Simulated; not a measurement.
A calculation on 1T (CdI2-type) TaS₂ (undistorted form, which takes a superstructure on cooling) returned lattice constant a 3.325 Å, lattice parameter c 5.884 Å.

### Question
Which level of theory produced these numbers?
A. PBE0-D4
B. PBE0
C. PBE
D. PBE+SOC

### Answer
A, PBE0-D4

The others give: PBE 3.378 Å, 6.831 Å; PBE0 3.355 Å, 6.537 Å; PBE+SOC 3.377 Å, 6.830 Å.

Unless a cell is named, each level is at its own relaxed cell (PBE 22.50, PBE+SOC 22.49, PBE0 21.24, PBE0-D4 18.78 Å³/atom).

Caveats: exact exchange on metals is sensitive to the k mesh and can open a false gap (PBE0, PBE0-D4); for a layered or molecular solid the relaxed cell lies over 5 % above the published volume, where the minimum can be shallow (PBE, PBE+SOC, PBE0); the cell comes from a level without a dispersion term, which matters for the spacing of layers, chains or molecules (PBE, PBE0, PBE+SOC); the run warned that the count of filled bands differs between k points (PBE0-D4). The program's density-functional and Hartree–Fock values are scalar-relativistic unless marked +SOC, with PAW data made under PBE.
